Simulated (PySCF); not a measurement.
Ligand series Mo(CO)5L. Isolated molecules, 0 K electronic values unless said otherwise. One relaxed conformer stands for each flexible species; it need not be the lowest. Multiplicities are imposed; where one is given, others were not computed. Strings in code marks are SMILES.

B3LYP has the VWN-RPA correlation part, as in Gaussian. 

A: L = CO ([Mo(CO)6])
B: free ligand NCH (`C#N`)
C: free ligand C2H4 (`C=C`)
D: free ligand S(CH3)2 (`CSC`)

### Question
Put the candidates in order of HOMO, lowest first, for B3LYP-D3(BJ)/def2-TZVP // BP86-D3(BJ)/def2-SVP run with PySCF.

### Answer
B (-10.03 eV), C (-7.60 eV), A (-7.20 eV), D (-6.06 eV)
